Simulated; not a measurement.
Input:

Input:
```yaml
crystal:
  periodic: [false, false, false]
  atoms:
    - {symbol: Li, position_ang: [-0.00000000, -0.00000000, -1.36098014]}
    - {symbol: Li, position_ang: [0.00000000, 0.00000000, 1.36098014]}
basis:
  gaussian:
    orbitals: def2-SVPD
magnetization: {spin_polarized: false}
correlation: {method: ccsd_t, electrons: outside_noble_gas}
output: {forces: true}
```

Predict the final energy.

-14.88265 Eh (CCSD(T)/def2-SVPD). The basis has 24 functions.
